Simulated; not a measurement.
The input, for the program:

```yaml
crystal:
  periodic: [false, false, false]
  atoms:
    - {symbol: B, position_ang: [0.000000, -0.104914, 0.052696]}
    - {symbol: H, position_ang: [0.000000, 0.721134, -1.694912]}
    - {symbol: H, position_ang: [0.000000, 0.404159, 1.129704]}
basis:
  gaussian: {orbitals: def2-TZVPP}
magnetization: {spin_polarized: false, initial_magnetization: 1}
correlation: {method: fci, electrons: all}
scf: {lower_state_search: off}
```

```sh
$ dft run in.yaml --threads 1 --pin off --events-out ev --progress --plain --max-ram 2393MiB
```

(1) One thing in this input was set wrong on purpose, beside settings that are merely unusual. What is the gravest fault, and what does the program do?

## Answers

(1) Too large for memory. How the run ends: out of memory.
```
these checks for a lower state are left out or cut short: stability, starts, cluster_reference, orbital_swaps, neighbouring_geometries, increment
687 factors; integrals over basis functions are off by at most 1.8e-7 eV
mean field evaluation 1: about -697.2600 eV, gradient 8.8e0 eV
mean field evaluation 2: about -697.2599 eV, gradient 8.8e0 eV
mean field evaluation 4: about -698.2320 eV, gradient 1.6e0 eV
mean field evaluation 8: about -698.3066 eV, gradient 1.8e-1 eV
mean field -698.30701785 eV, -25.6623095767 hartree, gradient 6.3e-6 eV, S^2 0.750000; 0 other end points of the search recorded, 0 dependent functions left out
reference -698.30701785 eV, -25.6623095767 hartree; 4, 3 occupied and 55, 56 virtual orbitals, 687 factors
Error: with vectors over 7400867606 determinants and the model space of their search the run needs 1092.58 GiB of the host's memory, and 2.33 GiB are given
refused for memory
```

Time and hardware: the run behind this (3 atoms in its input) lasted 0.51 s of wall time on one thread of Arm Neoverse V2. The machine was shared with other jobs. The program was a development build.
